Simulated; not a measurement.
System: C$_{3}$, charge 0, multiplicity 1. SMILES: [C]=C=[C]
Structure (B3LYP-D3(BJ)/def2-TZVP minimum search):
```xyz
3

C      0.0000     0.0000    -1.2873
C      0.0000     0.0000     0.0000
C      0.0000     0.0000     1.2873
```
Charge 0, spin multiplicity 1.

Wanted: enthalpy of formation at 298 K, in kcal/mol. Set-up: no spin-orbit coupling; UHF or UKS for open shells; dispersion terms only where a functional's name holds one; non-relativistic. Ab initio and DFT rows: single points at B3LYP-D3(BJ) geometries, with unscaled harmonic terms from B3LYP/6-31G* at its own minima, enthalpies of formation by atomisation with measured atoms. The Hartree-Fock reference of [C]=C=[C] is unstable towards a lower, spin-broken solution.

```
species    coefficient  E at HF/STO-3G, Eh  E at wB97M-V/def2-TZVPD, Eh  H(298 K) - E, kcal/mol
---------  -----------  ---------------------------  ------------------------------------  ----------------------
[C]=C=[C]           +1                   -111.90650                            -114.05188                    8.22
C atom              -3                    -37.19839                             -37.84643                       -
```

The atoms take no thermal term, since their enthalpies of formation at 0 K are used: the result is the sum of coefficient times E, plus the molecule's thermal term, plus number times (enthalpy of formation minus H(298) - H(0)) over the atoms. Measured values of the atoms (G2/97 table in ASE), kcal/mol:

```
atom  number  enthalpy of formation of the gas at 0 K  H(298) - H(0) of the element's standard state
----  ------  ---------------------------------------  ---------------------------------------------
C          3                                   169.98                                           0.25
```

 1 Eh = 627.5095 kcal/mol.

### Question
Work the quantity out at each level.

### Answer

- HF/STO-3G: the sum of coefficient times E is -0.31133 Eh, or -195.36 kcal/mol; the thermal terms add 8.22; the atoms' measured terms add 509.19. Result: 322.0 kcal/mol.
- wB97M-V/def2-TZVPD: the sum of coefficient times E is -0.51259 Eh, or -321.66 kcal/mol; the thermal terms add 8.22; the atoms' measured terms add 509.19. Result: 195.8 kcal/mol.
